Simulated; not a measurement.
# Nudged elastic band run: H7NSi

input.yaml

```yaml
crystal:
  periodic: [false, false, false]
  atoms:
    - { symbol: Si, position_ang: [-0.294341, 0.526146, 0.038566] }
    - { symbol: "N", position_ang: [0.044869, -0.034906, 1.646963] }
    - { symbol: H, position_ang: [-0.720377, -0.36956, 2.222866] }
    - { symbol: H, position_ang: [0.712214, 0.475953, 2.215272] }
    - { symbol: H, position_ang: [1.009952, 0.729485, -0.659371] }
    - { symbol: H, position_ang: [-1.058092, 1.815681, -0.063082] }
    - { symbol: H, position_ang: [-1.101681, -0.523143, -0.652011] }
    - { symbol: H, position_ang: [1.720666, -2.889846, 1.745086] }
    - { symbol: H, position_ang: [1.33599, -2.232009, 1.685211] }
basis:
  gaussian: { orbitals: def2-SVP }
hamiltonian:
  xc: pbe0
  dispersion: d4
neb:
  order_check: false
  images: 7
  f_tol: 0.03
  max_iterations: 60
  final_atoms:
    - { symbol: Si, position_ang: [0.36125097, 0.01926652, -0.44530126] }
    - { symbol: "N", position_ang: [-0.00694536, -0.60309117, 2.38102199] }
    - { symbol: H, position_ang: [-0.97098367, -0.85820353, 2.59072202] }
    - { symbol: H, position_ang: [0.21887273, 0.18765893, 2.98287355] }
    - { symbol: H, position_ang: [0.54769147, 0.34326335, -1.90344099] }
    - { symbol: H, position_ang: [0.45700965, 1.31533136, 0.28558926] }
    - { symbol: H, position_ang: [-0.98811197, -0.60387411, -0.32644082] }
    - { symbol: H, position_ang: [1.4584709, -0.92275749, -0.08251732] }
    - { symbol: H, position_ang: [0.57194529, -1.37979287, 2.69699357] }
  initial_path:
    images:
      - { positions_ang: [[-0.294341, 0.526146, 0.038566], [0.044869, -0.034906, 1.646963], [-0.720377, -0.36956, 2.222866], [0.712214, 0.475953, 2.215272], [1.009952, 0.729485, -0.659371], [-1.058092, 1.815681, -0.063082], [-1.101681, -0.523143, -0.652011], [1.720666, -2.889846, 1.745086], [1.33599, -2.232009, 1.685211]] }
      - { positions_ang: [[-0.23178038, 0.41555357, 0.03901104], [0.04902735, -0.0565269, 1.78473298], [-0.73742788, -0.38864442, 2.35260282], [0.7749528, 0.38268955, 2.33851968], [1.08431643, 0.58124428, -0.62196716], [-0.98232448, 1.68986279, -0.12156333], [-1.01482734, -0.65727949, -0.61965739], [1.51571548, -2.50558692, 1.41273056], [1.19154803, -1.96351146, 1.61509081]] }
      - { positions_ang: [[-0.16921976, 0.30496115, 0.03945607], [0.0531857, -0.0781478, 1.92250296], [-0.75447877, -0.40772884, 2.48233964], [0.8376916, 0.2894261, 2.46176735], [1.15868087, 0.43300355, -0.58456333], [-0.90655696, 1.56404458, -0.18004466], [-0.92797369, -0.79141598, -0.58730379], [1.31076496, -2.12132784, 1.08037512], [1.04710606, -1.69501391, 1.54497063]] }
      - { positions_ang: [[-0.10665914, 0.19436872, 0.03990111], [0.05734405, -0.0997687, 2.06027294], [-0.77152965, -0.42681325, 2.61207646], [0.90043039, 0.19616265, 2.58501503], [1.2330453, 0.28476283, -0.54715949], [-0.83078944, 1.43822636, -0.23852599], [-0.84112003, -0.92555248, -0.55495018], [1.10581443, -1.73706877, 0.74801968], [0.90266409, -1.42651637, 1.47485044]] }
      - { positions_ang: [[-0.04409852, 0.08377629, 0.04034614], [0.0615024, -0.1213896, 2.19804293], [-0.78858054, -0.44589767, 2.74181328], [0.96316919, 0.1028992, 2.7082627], [1.30740974, 0.13652211, -0.50975565], [-0.75502193, 1.31240815, -0.29700732], [-0.75426637, -1.05968897, -0.52259657], [0.90086391, -1.35280969, 0.41566424], [0.75822212, -1.15801883, 1.40473025]] }
      - { positions_ang: [[0.05723885, 0.06764885, -0.08106571], [0.04439046, -0.24181499, 2.24378769], [-0.83418132, -0.54897414, 2.70404047], [0.77709507, 0.12408913, 2.77691541], [1.11748017, 0.18820742, -0.85817699], [-0.45201403, 1.31313896, -0.15135818], [-0.81272777, -0.94573525, -0.47355764], [1.04026566, -1.24529664, 0.29111885], [0.71165291, -1.21346234, 1.72779608]] }
      - { positions_ang: [[0.15857622, 0.05152141, -0.20247756], [0.02727852, -0.36224038, 2.28953246], [-0.87978211, -0.6520506, 2.66626765], [0.59102096, 0.14527906, 2.84556813], [0.9275506, 0.23989273, -1.20659832], [-0.14900614, 1.31386976, -0.00570903], [-0.87118917, -0.83178154, -0.4245187], [1.17966741, -1.13778359, 0.16657346], [0.66508371, -1.26890585, 2.05086191]] }
      - { positions_ang: [[0.2599136, 0.03539396, -0.32388941], [0.01016658, -0.48266577, 2.33527722], [-0.92538289, -0.75512707, 2.62849484], [0.40494684, 0.166469, 2.91422084], [0.73762104, 0.29157804, -1.55501965], [0.15400176, 1.31460056, 0.13994011], [-0.92965057, -0.71782782, -0.37547976], [1.31906915, -1.03027054, 0.04202807], [0.6185145, -1.32434936, 2.37392774]] }
      - { positions_ang: [[0.36125097, 0.01926652, -0.44530126], [-0.00694536, -0.60309117, 2.38102199], [-0.97098367, -0.85820353, 2.59072202], [0.21887273, 0.18765893, 2.98287355], [0.54769147, 0.34326335, -1.90344099], [0.45700965, 1.31533136, 0.28558926], [-0.98811197, -0.60387411, -0.32644082], [1.4584709, -0.92275749, -0.08251732], [0.57194529, -1.37979287, 2.69699357]] }
```

Launched with:

```bash
$ dft run input.yaml --threads 1 --pin off --max-ram 2048MiB --backend cpu --events-out ev --progress --plain --runs-dir out
```

Output, in part (warnings, iteration lines, the closing report on the highest movable image, with atoms numbered from 0):

```
NEB end point (image 0): max|allowed force component| = 9.772e-3 eV/Å (the criterion of neb.relax_end_points is 1.000e-2)
NEB end point (image 8): max|allowed force component| = 7.493e-3 eV/Å (the criterion of neb.relax_end_points is 1.000e-2)
NEB iter   1: max|band force component| = 5.181e0 eV/Å  barrier→ = 3.6893 eV  barrier← = 3.7016 eV  Δτ_max = 0.2000 Å  (190 SCF iters)
NEB iter   2: max|band force component| = 2.411e0 eV/Å  barrier→ = 2.0897 eV  barrier← = 2.1020 eV  Δτ_max = 0.2000 Å  (169 SCF iters)
NEB iter   3: max|band force component| = 4.380e0 eV/Å  barrier→ = 1.7282 eV  barrier← = 1.7405 eV  Δτ_max = 0.1002 Å  (169 SCF iters)
NEB iter   4: max|band force component| = 8.857e-1 eV/Å  barrier→ = 1.6876 eV  barrier← = 1.6999 eV  Δτ_max = 0.1943 Å  (155 SCF iters)
NEB iter   5: max|band force component| = 5.005e-1 eV/Å  barrier→ = 1.9478 eV  barrier← = 1.9601 eV  Δτ_max = 0.1410 Å  (156 SCF iters)
NEB iter   6: max|band force component| = 9.703e-1 eV/Å  barrier→ = 1.7232 eV  barrier← = 1.7355 eV  CI = image 4  Δτ_max = 0.2000 Å  (146 SCF iters)
NEB iter   7: max|band force component| = 7.979e-1 eV/Å  barrier→ = 1.9278 eV  barrier← = 1.9401 eV  CI = image 4  Δτ_max = 0.1062 Å  (151 SCF iters)
NEB iter   8: max|band force component| = 4.870e-1 eV/Å  barrier→ = 1.8738 eV  barrier← = 1.8861 eV  CI = image 4  Δτ_max = 0.0547 Å  (148 SCF iters)
NEB iter   9: max|band force component| = 3.696e-1 eV/Å  barrier→ = 1.8317 eV  barrier← = 1.8440 eV  CI = image 4  Δτ_max = 0.1069 Å  (143 SCF iters)
NEB iter  10: max|band force component| = 2.310e-1 eV/Å  barrier→ = 1.8239 eV  barrier← = 1.8362 eV  CI = image 4  Δτ_max = 0.0567 Å  (146 SCF iters)
NEB iter  11: max|band force component| = 2.228e-1 eV/Å  barrier→ = 1.8196 eV  barrier← = 1.8319 eV  CI = image 4  Δτ_max = 0.1228 Å  (142 SCF iters)
NEB iter  12: max|band force component| = 3.240e-1 eV/Å  barrier→ = 1.8297 eV  barrier← = 1.8420 eV  CI = image 4  Δτ_max = 0.0615 Å  (142 SCF iters)
NEB iter  13: max|band force component| = 1.430e-1 eV/Å  barrier→ = 1.8128 eV  barrier← = 1.8251 eV  CI = image 4  Δτ_max = 0.0193 Å  (144 SCF iters)
NEB iter  14: max|band force component| = 8.691e-2 eV/Å  barrier→ = 1.8118 eV  barrier← = 1.8242 eV  CI = image 4  Δτ_max = 0.0494 Å  (142 SCF iters)
NEB iter  15: max|band force component| = 8.059e-2 eV/Å  barrier→ = 1.8117 eV  barrier← = 1.8240 eV  CI = image 4  Δτ_max = 0.0262 Å  (144 SCF iters)
NEB iter  16: max|band force component| = 6.574e-2 eV/Å  barrier→ = 1.8111 eV  barrier← = 1.8235 eV  CI = image 4  Δτ_max = 0.0135 Å  (141 SCF iters)
NEB iter  17: max|band force component| = 3.996e-2 eV/Å  barrier→ = 1.8109 eV  barrier← = 1.8232 eV  CI = image 4  Δτ_max = 0.0120 Å  (132 SCF iters)
NEB iter  18: max|band force component| = 5.195e-2 eV/Å  barrier→ = 1.8106 eV  barrier← = 1.8229 eV  CI = image 4  Δτ_max = 0.0060 Å  (134 SCF iters)
NEB iter  19: max|band force component| = 4.229e-2 eV/Å  barrier→ = 1.8105 eV  barrier← = 1.8228 eV  CI = image 4  Δτ_max = 0.0060 Å  (128 SCF iters)
NEB iter  20: max|band force component| = 5.056e-2 eV/Å  barrier→ = 1.8103 eV  barrier← = 1.8226 eV  CI = image 4  Δτ_max = 0.0060 Å  (128 SCF iters)
NEB iter  21: max|band force component| = 3.627e-2 eV/Å  barrier→ = 1.8101 eV  barrier← = 1.8224 eV  CI = image 4  Δτ_max = 0.0120 Å  (129 SCF iters)
NEB iter  22: max|band force component| = 2.158e-2 eV/Å  barrier→ = 1.8099 eV  barrier← = 1.8222 eV  CI = image 4  Δτ_max = 0.0000 Å  (292 SCF iters)
Total energy: -9470.55860162 eV, -348.0366092345 hartree
Atom 0 at     0.060850    -0.069268     0.111233 Å, force    -0.002807    -0.002710    -0.000805 eV/Å
Atom 1 at     0.161078    -0.259323     2.000553 Å, force     0.021218     0.021491     0.005120 eV/Å
Atom 2 at    -0.725500    -0.331994     2.504800 Å, force     0.000461    -0.015025    -0.009367 eV/Å
Atom 3 at     0.759540     0.422562     2.471333 Å, force    -0.005021    -0.002937     0.001559 eV/Å
Atom 4 at     1.304141     0.349995    -0.597301 Å, force     0.000777    -0.000789    -0.000367 eV/Å
Atom 5 at    -0.715144     1.243789     0.172426 Å, force    -0.000780     0.002392    -0.001303 eV/Å
Atom 6 at    -0.908520    -0.966840    -0.578449 Å, force    -0.001160    -0.000736     0.000066 eV/Å
Atom 7 at     0.999692    -1.652105     0.522269 Å, force    -0.002670     0.003389     0.003560 eV/Å
Atom 8 at     0.713064    -1.239015     1.572635 Å, force    -0.010018    -0.005076     0.001538 eV/Å
Dipole moment:    -0.117170     0.212247     0.657417 e Å
```

The forces met the threshold. Neighbouring images differ by up to 1.4 eV, so the band resolves the path poorly. A vibrational analysis at the climbing image gives one clearly imaginary mode, 1341i cm⁻¹: a first-order saddle point. The orbitals stay closed-shell, which can raise the energy where a bond breaks towards radicals; this wasn't checked here.

Final band (atoms are numbered from 1 in the order of the input):

```
image  path coordinate (Å)  energy (kcal/mol)  Si1–N2 (Å)  H8–H9 (Å)  Si1–H8 (Å)
    0                 0.00                0.0        1.74       0.76        4.32
    1                 0.80                0.1        1.74       0.76        3.87
    2                 1.60                1.0        1.74       0.76        3.22
    3                 2.40               10.5        1.76       0.78        2.47
    4                 3.20               41.7        1.90       1.16        1.89
    5                 4.09               22.5        2.22       1.86        1.55
    6                 4.99                7.2        2.62       2.23        1.50
    7                 5.87                0.0        2.85       2.78        1.49
    8                 6.76               -0.3        2.92       2.95        1.49
```

The run took 3.6 min on 1 thread of Intel(R) Xeon(R) Platinum 8375C CPU @ 2.90GHz (Ice Lake), with other jobs on the host, peak memory 0.14 GiB.
